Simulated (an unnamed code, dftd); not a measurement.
Reaction: C2H5F (fluoroethane, SMILES CCF) → CH3 (SMILES [CH3], doublet) + CH2F (SMILES [CH2]F, doublet) (the C-C bond breaks)
Each species at its own B3LYP-D3(BJ)/def2-TZVP minimum (unnamed code).

Quantity: bond dissociation energy (enthalpy at 298 K, B3LYP-D3(BJ) rigid-rotor harmonic-oscillator terms), in kJ/mol. Radicals and triplets start from unrestricted determinants; spin-orbit coupling is neglected. Correlated methods leave the cores frozen. Rows without X2C or -DK are non-relativistic. CBS(X,Y): correlation extrapolated as X^-3, Hartree-Fock from the larger set (Q,5: extrapolated as (X+1)exp(-9√X)). A bracket is a step between two methods taken in the basis named. The functionals are non-relativistic, so their misses hold any scalar relativity. Double hybrids freeze cores in their MP2 part. '+ core + X2C': CCSD(T) terms for core correlation (cc-pwCVTZ) and scalar relativity (cc-pVTZ-DK).

```tsv
level	program	bond dissociation energy (kJ/mol)	difference against the last row
HF/cc-pV5Z	unnamed code	261.8	-127.5
B3LYP-D4/def2-TZVPD	unnamed code + dftd4	367.9	-21.4
B2PLYP/def2-TZVPD	unnamed code	372.6	-16.7
MP2/cc-pVQZ	unnamed code	402.5	13.2
CCSD/cc-pVTZ	unnamed code	372.0	-17.3
CCSD(T)/CBS(cc-pVTZ,cc-pVQZ)	unnamed code	389.9	0.6
CCSD(T)/CBS(cc-pVQZ,cc-pV5Z)	unnamed code	388.7	-0.6
CCSDT(Q)/cc-pVDZ	unnamed code	373.1	-16.2
CCSD(T)/CBS(cc-pVQZ,cc-pV5Z) + [CCSDT(Q) - CCSD(T)]/cc-pVDZ + core + X2C	unnamed code	389.3	0.0
```
